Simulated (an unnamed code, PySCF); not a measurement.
Species: CH3BO, net charge 0, singlet state. SMILES: [BH3-]C#[O+]
Geometry: optimised at B3LYP-D3(BJ)/def2-TZVP (unnamed code).


Wanted: enthalpy of formation at 298 K (from the atomisation energy, B3LYP-D3(BJ)/def2-TZVP harmonic zero-point and thermal terms from PySCF, and the atoms' enthalpies of formation in the G2/97 table, which holds older values for B and Si; no spin-orbit terms, and no core term in the frozen-core levels), in kcal/mol. Cores are frozen in the correlated levels unless marked. UHF or UKS for open shells. No spin-orbit coupling. No relativistic terms. The coupled-cluster limit lacks core correlation, which all-electron functionals hold. CBS marks a two-point X^-3 extrapolation of the correlation energy; Hartree-Fock from the larger set.

| level | program | enthalpy of formation at 298 K (kcal/mol) | minus last row |
|---|---|---|---|
| HF/STO-3G | unnamed code | 56.3 | 79.1 |
| HF/def2-TZVPD | PySCF | 129.5 | 152.3 |
| BHLYP-D3(BJ)/def2-TZVPD | unnamed code + dftd3 | -5.6 | 17.2 |
| PW6B95-D4/def2-TZVPD | PySCF + dftd4 | -31.3 | -8.5 |
| CAM-B3LYP-D3(BJ)/def2-TZVPD | unnamed code + dftd3 | -29.8 | -7.0 |
| B2GP-PLYP-D3(BJ)/def2-TZVPD | unnamed code + dftd3 | -21.5 | 1.3 |
| SCS-MP2/STO-3G | unnamed code | -35.8 | -13.0 |
| CCSD(T)/cc-pVDZ | unnamed code | 14.6 | 37.4 |
| CCSD(T)/cc-pVQZ | unnamed code | -18.0 | 4.8 |
| CCSD(T)/CBS(cc-pVTZ,cc-pVQZ) | unnamed code | -22.8 | 0.0 |
